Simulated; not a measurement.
`O/C=N/CF`. The species carries charge 0 and has multiplicity 1. All single points use the PBE0-D4/def2-TZVP geometry. It is one conformer, not always the lowest.

```xyz
9

O     0.022    0.159    2.254
C    -0.286   -0.052    0.971
N     0.514    0.213    0.040
C     0.163   -0.020   -1.306
F    -1.109   -0.552   -1.481
H     0.917    0.526    2.275
H    -1.286   -0.468    0.858
H     0.195    0.923   -1.861
H     0.869   -0.728   -1.751
```

**Question.** What is the dipole moment at r2SCAN/def2-TZVPP? (Estimate.)

**Answer.** The program gave: 1.10 D, with components (1.01, 0.42, 0.13) D in this frame, pointing from negative to positive charge.

**Question.** And with PBE, B3LYP, ωB97M-V? (Estimate.)

**Answer.** The program gave: PBE 1.08 D, B3LYP 1.10 D, ωB97M-V 1.06 D.

**Question.** Give the Mulliken charges with r2SCAN, B3LYP, PBE in def2-TZVPP. (Estimate.)

**Answer.** The calculation gave: 
```json
{"atom": "O1", "r2SCAN": "-0.29", "B3LYP": "-0.27", "PBE": "-0.23"}
{"atom": "C2", "r2SCAN": "0.21", "B3LYP": "0.13", "PBE": "0.09"}
{"atom": "N3", "r2SCAN": "-0.34", "B3LYP": "-0.27", "PBE": "-0.23"}
{"atom": "C4", "r2SCAN": "0.27", "B3LYP": "0.15", "PBE": "0.10"}
{"atom": "F5", "r2SCAN": "-0.26", "B3LYP": "-0.26", "PBE": "-0.22"}
{"atom": "H6", "r2SCAN": "0.22", "B3LYP": "0.20", "PBE": "0.20"}
{"atom": "H7", "r2SCAN": "0.09", "B3LYP": "0.11", "PBE": "0.09"}
{"atom": "H8", "r2SCAN": "0.05", "B3LYP": "0.10", "PBE": "0.09"}
{"atom": "H9", "r2SCAN": "0.05", "B3LYP": "0.10", "PBE": "0.09"}
```

B3LYP here is the variant with VWN-RPA as its local correlation; programs differ in this.

Wall-clock times of runs on this molecule (9 atoms): PBE0-D4/def2-TZVPP single point, 3.2 s; B97M-V/def2-TZVPP single point, 11 s; wB97M-V/def2-TZVPP single point, 12 s; PBE0-D4/def2-TZVP relaxation, 29 s; PBE0-D4/def2-TZVP vibrational analysis, 2.2 min. They ran on 2 threads of Arm Neoverse V1. The hosts were shared, so the times are rough. The program was a development build.
